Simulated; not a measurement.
The input, for the program:

```yaml
crystal:
  periodic: [false, false, false]
  atoms:
    - {symbol: N, position_ang: [0.000000, 0.000000, 0.000000]}
    - {symbol: O, position_ang: [0.000000, 0.000000, 2.064000]}
basis:
  gaussian: {orbitals: def2-SVPD, point_charges: [{charge: -1.00, position_ang: [4.460, 0.172, 0.886]}]}
total_charge: 1
magnetization: {spin_polarized: true, initial_magnetization: 2}
correlation: {method: ccsd_t, electrons: outside_noble_gas}
```

```sh
$ dft run in.yaml --threads 1 --pin off --events-out ev --progress --plain --max-ram 2393MiB
```

(1) Roughly how long does this take on 1 thread of AMD EPYC 7B13, shared host, and how much host memory?

```
415 factors; integrals over basis functions are off by at most 8.6e-4 eV
mean field evaluation 1: about -3483.7086 eV, gradient 4.3e1 eV
mean field evaluation 2: about -3483.7163 eV, gradient 4.3e1 eV
mean field evaluation 4: about -3494.0066 eV, gradient 1.9e1 eV
mean field evaluation 8: about -3498.1718 eV, gradient 3.1e0 eV
mean field evaluation 16: about -3500.0947 eV, gradient 5.2e-2 eV
mean field evaluation 32: about -3501.9289 eV, gradient 1.9e-3 eV
mean field evaluation 64: about -3501.4047 eV, gradient 8.7e-2 eV
mean field evaluation 96: about -3497.8861 eV, gradient 1.9e-4 eV
mean field evaluation 128: about -3501.9289 eV, gradient 7.3e-5 eV
mean field evaluation 160: about -3501.9289 eV, gradient 4.0e-4 eV
...
mean field -3501.92888113 eV, -128.6935126888 hartree, gradient 7.7e-12 eV, S^2 3.625405; 22 other end points of the search recorded, 0 dependent functions left out
determinant -3501.92888113 eV, -128.6935126888 hartree, with singles and doubles -3508.01203156 eV, -128.9170643438 hartree
determinant -3501.92883848 eV, -128.6935111214 hartree, with singles and doubles -3508.01170087 eV, -128.9170521913 hartree
determinant -3501.40462630 eV, -128.6742466792 hartree, with singles and doubles -3507.82368018 eV, -128.9101425583 hartree
determinant -3501.40460701 eV, -128.6742459705 hartree, with singles and doubles -3507.82380416 eV, -128.9101471145 hartree
determinant -3501.40379300 eV, -128.6742160561 hartree, with singles and doubles -3507.82511184 eV, -128.9101951709 hartree
determinant -3500.63972933 eV, -128.6461372341 hartree, with singles and doubles -3506.24375985 eV, -128.8520815569 hartree
determinant -3500.49900780 eV, -128.6409658133 hartree, with singles and doubles -3506.61060190 eV, -128.8655627539 hartree
determinant -3500.32659053 eV, -128.6346295955 hartree, with singles and doubles -3505.95771792 eV, -128.8415697102 hartree
determinant -3499.85957156 eV, -128.6174669646 hartree, with singles and doubles -3505.86693399 eV, -128.8382334622 hartree
determinant -3497.88612307 eV, -128.5449440703 hartree, with singles and doubles -3506.25687846 eV, -128.8525636570 hartree
determinant -3501.92888113 eV, -128.6935126888 hartree, with singles and doubles -3508.24543055 eV, -128.9256415987 hartree
determinant -3501.92883848 eV, -128.6935111214 hartree, with singles and doubles -3508.24514354 eV, -128.9256310513 hartree
determinant -3501.40462630 eV, -128.6742466792 hartree, with singles and doubles -3508.10764929 eV, -128.9205782305 hartree
determinant -3501.40460701 eV, -128.6742459705 hartree, with singles and doubles -3508.10779386 eV, -128.9205835434 hartree
determinant -3501.40379300 eV, -128.6742160561 hartree, with singles and doubles -3508.10900924 eV, -128.9206282077 hartree
2 core orbitals not correlated: weight in the atoms' cores, before any rotation towards them, 1.000 or more for the frozen orbitals, at most 0.000 for the correlated occupied ones
reference -3501.92888113 eV, -128.6935126888 hartree; 6, 4 occupied and 35, 37 virtual orbitals, 415 factors
second order -4.49092502 eV of doubles, -0.00000000 eV of singles
...
cycle  19  -6.31661644 eV  change    2.4e-4 eV  update   8.4e-5
cycle  20  -6.31646485 eV  change    1.5e-4 eV  update   5.9e-5
cycle  21  -6.31632779 eV  change    1.4e-4 eV  update   4.2e-5
cycle  22  -6.31634996 eV  change   -2.2e-5 eV  update   3.1e-5
cycle  23  -6.31647733 eV  change   -1.3e-4 eV  update   2.1e-5
cycle  24  -6.31653813 eV  change   -6.1e-5 eV  update   1.1e-5
cycle  25  -6.31654943 eV  change   -1.1e-5 eV  update   7.6e-6
cycle  26  -6.31654598 eV  change    3.4e-6 eV  update   6.0e-6
cycle  27  -6.31653452 eV  change    1.1e-5 eV  update   3.4e-6
cycle  28  -6.31653290 eV  change    1.6e-6 eV  update   2.2e-6
perturbative correction -0.50179279 eV, -0.0184405448 hartree
WARN: the results are in doubt because among natural orbitals the method converges to other amplitudes
Total energy: -3508.74720681 eV, -128.9440815360 hartree
In doubt: among natural orbitals the method converges to other amplitudes
```

The T1 diagnostic is 0.058.

Results:

(1) 16 s wall and 0.14 GiB.
